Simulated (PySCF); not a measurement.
# BH2F− (SMILES [BH2-]F): levels of theory compared

We compute a comparison of 6 runs (UB3LYP/STO-6G, UMP2/STO-6G, UCCSDT/STO-6G, UCISD/STO-6G, UCCSD(T)/STO-6G, FCI/STO-6G) of BH2F−. 

The results are computed with PySCF 2.14.0.

### Step 1. The structure to begin with

The species is BH2F− (4 atoms), meant as a doublet with charge -1. As SMILES, `[BH2-]F`. The B1–H3 distance was set to 1.490 Å, away from the relaxed value.

Bond lengths: B1–F2 1.499 Å, B1–H4 1.242 Å. Angles: F2–B1–H4 108.4°. A long bond or contact: B1–H3 1.490 Å.

### Step 2. The energy at UB3LYP/STO-6G (run 1)

The input, calc.py:

```python
from pyscf import gto, dft

mol = gto.Mole()
mol.atom = [
    ('B', (0.124456, 0.432048, 0.071619)),
    ('F', (1.242706, -0.341202, 0.702199)),
    ('H', (-1.140340, -0.333670, 0.256190)),
    ('H', (0.405556, 0.625678, -1.122281)),
]
mol.charge = -1
mol.basis = 'sto-6g'
mol.verbose = 4
mol.spin = 1
mol.max_memory = 1860
mol.build()

mf = dft.UKS(mol, xc='b3lyp')
mf.conv_tol = 1e-10
mf.grids.level = 5
mf.kernel()
if not mf.converged:
    mf = mf.newton().run(mf.mo_coeff, mf.mo_occ)

etot = mf.e_tot
print(f'total energy: {etot:.8f} hartree')
```

Launch:

```console
$ OMP_NUM_THREADS=1 python calc.py
```

Standard output:

```text
PySCF version 2.14.0

[INPUT] num. atoms = 4
[INPUT] num. electrons = 17
[INPUT] charge = -1
[INPUT] spin (= nelec alpha-beta = 2S) = 1
[INPUT] symmetry False subgroup None
[INPUT] Mole.unit = angstrom
[INPUT] Symbol           X                Y                Z      unit          X                Y                Z       unit  Magmom
[INPUT]  1 B      0.124456000000   0.432048000000   0.071619000000 AA    0.235187754559   0.816452392666   0.135340295315 Bohr   0.0
[INPUT]  2 F      1.242706000000  -0.341202000000   0.702199000000 AA    2.348373993354  -0.644778333154   1.326963794943 Bohr   0.0
[INPUT]  3 H     -1.140340000000  -0.333670000000   0.256190000000 AA   -2.154930288887  -0.630544915984   0.484128935852 Bohr   0.0
[INPUT]  4 H      0.405556000000   0.625678000000  -1.122281000000 AA    0.766389768174   1.182360062166  -2.120803724803 Bohr   0.0

nuclear repulsion = 24.1296634491194
number of shells = 8
number of NR pGTOs = 72
number of NR cGTOs = 12
basis = sto-6g
ecp = {}

[... 34 lines left out ...]
WARN: HOMO -0.0531963998952609 >= LUMO -0.0531963998952604
[... 42 lines left out ...]
converged SCF energy = -125.114780197675  <S^2> = 0.7510888  2S+1 = 2.0010885
total energy: -125.11478020 hartree
```

It took 3.6 s on 1 thread of Arm Neoverse V1, shared host; peak memory 0.18 GiB.

### Step 3. The energy at UMP2/STO-6G (run 2)

The input, geometry.xyz:

```xyz
4

B      0.124456     0.432048     0.071619
F      1.242706    -0.341202     0.702199
H     -1.140340    -0.333670     0.256190
H      0.405556     0.625678    -1.122281
```

The input, run.py:

```python
from pyscf import gto, scf, mp

molecule = gto.Mole()
molecule.atom = 'geometry.xyz'
molecule.basis = 'sto-6g'
molecule.spin = 1
molecule.max_memory = 1860
molecule.charge = -1
molecule.verbose = 4
molecule.build()

hf = scf.UHF(molecule)
hf.conv_tol = 1e-10
hf.kernel()
if not hf.converged:
    hf = hf.newton().run(hf.mo_coeff, hf.mo_occ)

pt = mp.MP2(hf, frozen=2).run()
e_tot = pt.e_tot
print('E = %.10f Eh' % e_tot)
```

Launch:

```console
$ OMP_NUM_THREADS=1 python run.py
```

Standard output:

```text
PySCF version 2.14.0

[INPUT] num. atoms = 4
[INPUT] num. electrons = 17
[INPUT] charge = -1
[INPUT] spin (= nelec alpha-beta = 2S) = 1
[INPUT] symmetry False subgroup None
[INPUT] Mole.unit = angstrom
[INPUT] Symbol           X                Y                Z      unit          X                Y                Z       unit  Magmom
[INPUT]  1 B      0.124456000000   0.432048000000   0.071619000000 AA    0.235187754559   0.816452392666   0.135340295315 Bohr   0.0
[INPUT]  2 F      1.242706000000  -0.341202000000   0.702199000000 AA    2.348373993354  -0.644778333154   1.326963794943 Bohr   0.0
[INPUT]  3 H     -1.140340000000  -0.333670000000   0.256190000000 AA   -2.154930288887  -0.630544915984   0.484128935852 Bohr   0.0
[INPUT]  4 H      0.405556000000   0.625678000000  -1.122281000000 AA    0.766389768174   1.182360062166  -2.120803724803 Bohr   0.0

nuclear repulsion = 24.1296634491194
number of shells = 8
number of NR pGTOs = 72
number of NR cGTOs = 12
basis = sto-6g
ecp = {}

[... 73 lines left out ...]
converged SCF energy = -124.521078566871  <S^2> = 0.75579551  2S+1 = 2.0057871
[... 1 line left out ...]
******** <class 'pyscf.mp.ump2.UMP2'> ********
nocc = (np.int64(7), np.int64(6)), nmo = (10, 10)
frozen orbitals 2
E(UMP2) = -124.569828959301  E_corr = -0.0487503924302402
E(SCS-UMP2) = -124.575939686789  E_corr = -0.0548611199176663
E_corr(same-spin) = -0.00419925115225614
E_corr(oppo-spin) = -0.0445511412779841
E = -124.5698289593 Eh
```

Wall time 0.84 s (1 thread of Arm Neoverse V1, shared host); peak memory 0.12 GiB.

Runs 3 to 5 aren't shown in full; the table further down has their settings and results.

### Step 4. The energy at FCI/STO-6G (run 6)

The input, mol.xyz:

```xyz
4
BFH2
B      0.124456     0.432048     0.071619
F      1.242706    -0.341202     0.702199
H     -1.140340    -0.333670     0.256190
H      0.405556     0.625678    -1.122281
```

The input, input.py:

```python
from pyscf import gto, mcscf

mol = gto.Mole()
mol.atom = 'mol.xyz'
mol.basis = 'sto-6g'
mol.max_memory = 1860
mol.charge = -1
mol.spin = 1
mol.verbose = 4
mol.build()

myscf = mol.ROHF()
myscf.conv_tol = 1e-10
myscf.kernel()
if not myscf.converged:
    myscf = myscf.newton().run(myscf.mo_coeff, myscf.mo_occ)

cas = mcscf.CASCI(myscf, myscf.mo_coeff.shape[-1] - 2, (mol.nelec[0] - 2, mol.nelec[1] - 2))  # full CI above the frozen core
cas.fix_spin_(ss=0.75)
cas.kernel()
e_final = cas.e_tot
print('E(%s) = %.9f' % ('FCI', e_final))
```

Launch:

```console
$ OMP_NUM_THREADS=1 python input.py
```

Standard output:

```text
PySCF version 2.14.0

[INPUT] num. atoms = 4
[INPUT] num. electrons = 17
[INPUT] charge = -1
[INPUT] spin (= nelec alpha-beta = 2S) = 1
[INPUT] symmetry False subgroup None
[INPUT] Mole.unit = angstrom
[INPUT] Symbol           X                Y                Z      unit          X                Y                Z       unit  Magmom
[INPUT]  1 B      0.124456000000   0.432048000000   0.071619000000 AA    0.235187754559   0.816452392666   0.135340295315 Bohr   0.0
[INPUT]  2 F      1.242706000000  -0.341202000000   0.702199000000 AA    2.348373993354  -0.644778333154   1.326963794943 Bohr   0.0
[INPUT]  3 H     -1.140340000000  -0.333670000000   0.256190000000 AA   -2.154930288887  -0.630544915984   0.484128935852 Bohr   0.0
[INPUT]  4 H      0.405556000000   0.625678000000  -1.122281000000 AA    0.766389768174   1.182360062166  -2.120803724803 Bohr   0.0

nuclear repulsion = 24.1296634491194
number of shells = 8
number of NR pGTOs = 72
number of NR cGTOs = 12
basis = sto-6g
ecp = {}

******** <class 'pyscf.scf.rohf.ROHF'> ********
method = ROHF
initial guess = minao
damping factor = 0
level_shift factor = 0
DIIS = <class 'pyscf.scf.diis.CDIIS'>
diis_start_cycle = 1
diis_space = 8
diis_damp = 0
SCF conv_tol = 1e-10
SCF conv_tol_grad = None
SCF max_cycles = 50
direct_scf = True
direct_scf_tol = 1e-13
num. doubly occ = 8  num. singly occ = 1
Set gradient conv threshold to 1e-05
init E= -124.217834197681
  HOMO = 0.065166566128057  LUMO = 0.401239119007475  gap/eV = 9.14500
cycle= 1 E= -124.450434218812  delta_E= -0.233  |g|= 0.312  |ddm|= 1.53
  HOMO = 0.386229939817287  LUMO = 0.856855832823086  gap/eV = 12.80638
cycle= 2 E= -124.515088139966  delta_E= -0.0647  |g|= 0.0688  |ddm|= 0.529
  HOMO = 0.395788370426636  LUMO = 0.887031179936071  gap/eV = 13.36740
cycle= 3 E= -124.519644897545  delta_E= -0.00456  |g|= 0.0278  |ddm|= 0.135
  HOMO = 0.381662789088629  LUMO = 0.881831229721312  gap/eV = 13.61028
cycle= 4 E= -124.520137480981  delta_E= -0.000493  |g|= 0.00571  |ddm|= 0.0411
  HOMO = 0.38426091406894  LUMO = 0.883083813879975  gap/eV = 13.57366
cycle= 5 E= -124.520164159291  delta_E= -2.67e-05  |g|= 0.000821  |ddm|= 0.0113
  HOMO = 0.384111506305955  LUMO = 0.883096701368731  gap/eV = 13.57808
cycle= 6 E= -124.520164604514  delta_E= -4.45e-07  |g|= 9.46e-05  |ddm|= 0.00141
  HOMO = 0.384088033446556  LUMO = 0.883116285057704  gap/eV = 13.57925
cycle= 7 E= -124.520164610802  delta_E= -6.29e-09  |g|= 8.55e-06  |ddm|= 0.000177
  HOMO = 0.384089826655408  LUMO = 0.883116972391309  gap/eV = 13.57922
cycle= 8 E= -124.520164610878  delta_E= -7.6e-11  |g|= 1.21e-06  |ddm|= 2.46e-05
  HOMO = 0.384089945416664  LUMO = 0.883117018672188  gap/eV = 13.57922
Extra cycle  E= -124.520164610879  delta_E= -1.34e-12  |g|= 4.69e-07  |ddm|= 2.31e-06
converged SCF energy = -124.520164610879

******** <class 'pyscf.mcscf.casci.CASCI'> ********
CAS (7e+6e, 10o), ncore = 2, nvir = 0
natorb = False
canonicalization = True
sorting_mo_energy = False
******** <class 'pyscf.fci.addons.SpinPenaltyFCISolver'> ********
max. cycles = 200
conv_tol = 1e-08
davidson only = True
linear dependence = 1e-12
level shift = 0.001
max iter space = 12
nroots = 1
pspace_size = 400
spin = None
Density matrix diagonal elements [1.99756062 1.97930971 1.98593108 1.98548702 1.97859944 1.97173519
 1.00566156 0.04098064 0.03141394 0.0233208 ]
CASCI converged
CASCI E = -124.592397420572  E(CI) = -40.3675537672272  S^2 = 0.7500000
E(FCI) = -124.592397421
```

It took 1.2 s on 1 thread of Arm Neoverse V1, shared host; peak memory 0.12 GiB.

### Step 5. Overview of the runs

```
run            level  integration grid  frozen core orbitals  energy (Eh)  HOMO energy (eV)  LUMO energy (eV)   ⟨S²⟩  wall time
  1    UB3LYP/STO-6G                 5                     –  -125.114780              7.91             12.75  0.751      3.6 s
  2      UMP2/STO-6G                 –                     2  -124.569829              2.88             18.69  0.756     0.84 s
  3    UCCSDT/STO-6G                 –                     2  -124.592471              2.88             18.69  0.756      1.4 s
  4     UCISD/STO-6G                 –                     2  -124.588943              2.88             18.69  0.756     0.82 s
  5  UCCSD(T)/STO-6G                 –                     2  -124.592005              2.88             18.69  0.756     0.89 s
  6       FCI/STO-6G                 –                     2  -124.592397                 –                 –      –      1.2 s
```

### Step 6. Results

| quantity | value |
| --- | --- |
| run 6: total energy | -124.59240 Eh |
| run 6: correlation energy (2 core orbitals frozen) | -72.2 mEh |

In words: Against full CI in this basis: UMP2 +22.6 mEh; UCCSDT -0.1 mEh; UCISD +3.5 mEh; UCCSD(T) +0.4 mEh. In runs 1, 2, 3, 4, 5, 6 the HOMO lies above zero, so the outermost electron may be held by the basis alone. In runs 1, 2, 3, 4, 5, 6 the basis is minimal, so dipoles, gaps and forces are rough. All runs together took 8.8 s, the longest 3.6 s.
